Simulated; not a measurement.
## A rate constant, worked out

An elementary step of SiNH5, singlet (SiNH₅ ([NH2][SiH3]) → SiNH₃ ([NH][SiH2]) + H₂; Si–H, N–H broken or loosened, H–H formed or tightened). The start structure is the reactant molecule, and the electronic barrier above it is 3.631 eV by CCSD(T) at an estimated basis limit (MP2 extrapolated from triple and quadruple zeta, plus CCSD(T) − MP2 in triple zeta). Basis: def2-TZVPP and def2-QZVPP; cores frozen in the correlated methods. Extrapolation: Hartree–Fock as exp(−7.88 √X), correlation as X^−2.97. Harmonic wavenumbers at PBE0-D4/def2-TZVP, in cm⁻¹:

Start: 174, 389, 625, 701, 852, 916, 924, 978, 984, 1585, 2175, 2227, 2232, 3603, 3695.

Saddle: 1378i, 229, 537, 605, 733, 769, 929, 984, 1099, 1140, 1889, 2073, 2188, 2226, 3656.

(1) Work out the transition-state-theory rate constant at 700 K from these numbers alone (harmonic vibrations; rotation, path degeneracy and anharmonicity left out), and the Wigner tunnelling factor. Use 1 cm⁻¹ = 1.2398 × 10⁻⁴ eV and k_B = 8.617 × 10⁻⁵ eV/K.

The T1 diagnostic stays at or below 0.018.

Answers

(1) Zero-point energies, half the sums: start 22060/2 cm⁻¹ = 1.3675 eV; saddle, real modes only, 19057/2 cm⁻¹ = 1.1814 eV.
Barrier with zero-point energy: 3.631 + 1.1814 − 1.3675 = 3.4449 eV.
k_BT = 0.06032 eV, so the barrier is 57.11 k_BT.
Vibrational partition functions from the zero-point level, ln q = −Σ ln(1 − exp(−hν/k_BT)): start 3.269, saddle 2.775.
k = (k_BT/h) exp(ln q‡ − ln q) exp(−E0/k_BT), with log₁₀(k_BT/h in s⁻¹) = 13.16: log₁₀ k = 13.16 + (-0.494 − 57.11)/2.3026 = -11.86, so k ≈ 1 × 10^(-12) s⁻¹.
Wigner factor: 1 + (hν‡/k_BT)²/24 = 1 + (2.83)²/24 = 1.33. A change of 1 kcal/mol (0.043 eV) in the barrier would change k by a factor of 2.1 at this temperature.

Labels in which every atom is bracketed show which atoms are joined, not bond orders.

For scale, one of the runs: CCSD(T)/def2-TZVPP, 143 basis functions, launched by `dft run in.yaml --threads 2 --pin off --events-out ev --progress --plain --max-ram 4352MiB`. The run took 11 s on 2 CPU threads of an Intel Xeon Platinum 8375C (shared host), with 0.8 GiB of host memory at its peak.
